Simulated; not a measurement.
The same path of CH$_{6}$AlN (9 atoms, charge 0, multiplicity 1) was run twice with different band settings. Lost on the way: Al1–H5. Made: N2–H5.

All numbers below come from RKS PBE0-D4/def2-TZVP.

Relaxed end points:

```xyz
9
Properties=species:S:1:pos:R:3
Al 0.454 -0.111 -0.074
N 0.781 0.137 1.649
H 0.083 0.321 2.351
H 1.695 0.104 2.070
H 1.714 -0.391 -0.999
C -1.376 -0.024 -0.740
H -1.691 -0.993 -1.140
H -2.093 0.262 0.035
H -1.466 0.694 -1.560
```

```xyz
9
Properties=species:S:1:pos:R:3
Al 0.511 0.659 -1.056
N 1.008 -0.017 1.019
H 0.468 0.518 1.695
H 0.760 -0.994 1.145
H 1.990 0.094 1.244
C -1.370 0.032 -0.675
H -1.409 -1.042 -0.439
H -1.815 0.560 0.182
H -2.044 0.190 -1.524
```

Common settings: movable images 7; climbing image yes; spring 5.0 eV/Å²; optimiser quadratic models (default); start path through a guess of the saddle point; iteration limit 60; end points relaxed.

| run | force threshold |
| --- | --- |
| 1 | 0.05 eV/Å |
| 2 | 0.2 eV/Å |

**Question.** What does each run give, and how far can it be trusted?

**Answer.** Run 1: converged after 26 iterations, highest image 3.002 eV above the first end. The profile has 2 maxima (images 2, 5) with wells between them (image 3): this band takes more than one step, which may be the mechanism or a detour left from its start path. Neighbouring images differ by up to 2.5 eV, so the band resolves the path poorly. A vibrational analysis at the climbing image gives one clearly imaginary mode, 1451i cm⁻¹: a first-order saddle point.
Run 2: converged after 27 iterations, highest image 3.004 eV above the first end. The threshold of 0.2 eV/Å is loose, so the images may lie well off the minimum-energy path. The profile has 2 maxima (images 2, 5) with wells between them (image 3): this band takes more than one step, which may be the mechanism or a detour left from its start path. Neighbouring images differ by up to 2.6 eV, so the band resolves the path poorly. Another band between the same ends (7 images) ends at a top of the same energy, where a vibrational analysis finds 1 clearly imaginary mode.
The orbitals stay closed-shell, which can raise the energy where a bond breaks towards radicals; this wasn't checked here.

Wall times: PBE0-D4/def2-TZVP relaxation (2 runs, 9 atoms), 15 to 27 s each; PBE0-D4/def2-TZVP vibrational analysis, 77 s; PBE0-D4/def2-TZVP path search (2 runs, 9 atoms), 4.2 to 6 min each. They ran on 4 threads of Intel Xeon Platinum 8259CL (Skylake/Cascade Lake). Launch command: `dft run input.yaml --threads 4 --pin off --max-ram 5120MiB --backend cpu --events-out ev --progress --plain --runs-dir out`. The times give a sense of scale, and aren't a controlled comparison. The hosts were shared, and the program was a development build.
